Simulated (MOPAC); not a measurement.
Constitutional and geometric isomers with formula C2H4O2. Isolated molecules, 0 K electronic values unless said otherwise. One relaxed conformer stands for each flexible species; it need not be the lowest. Strings in code marks are SMILES.

Quantity: electronic energy of isomers of C2H4O2 relative to `CC(=O)O` (O–C–O–H torsion 0°), in kJ/mol. Semi-empirical values (MOPAC) are differences of heats of formation.

Case: `C=C(O)O` (O–C–O–H torsion -42°, O–C–O–H torsion -42°). Geometry of `OC(=C)O` (neutral, multiplicity 1, Å):

```xyz
8

C      1.1988    -0.3432     0.0540
C     -0.0734     0.0216    -0.0057
O     -0.9086    -0.3678    -1.0136
O     -0.6599     0.8186     0.9356
H      1.8469     0.0832     0.8023
H      1.5852    -1.0662    -0.6459
H     -1.7640    -0.6128    -0.6354
H     -1.2196     1.4696     0.4911
```

Question: Give the electronic energy of isomers of C2H4O2 relative to `CC(=O)O` (O–C–O–H torsion 0°) at the level PM7 // B3LYP-D3(BJ)/def2-TZVP (MOPAC).

Answer: 101.0 kJ/mol.
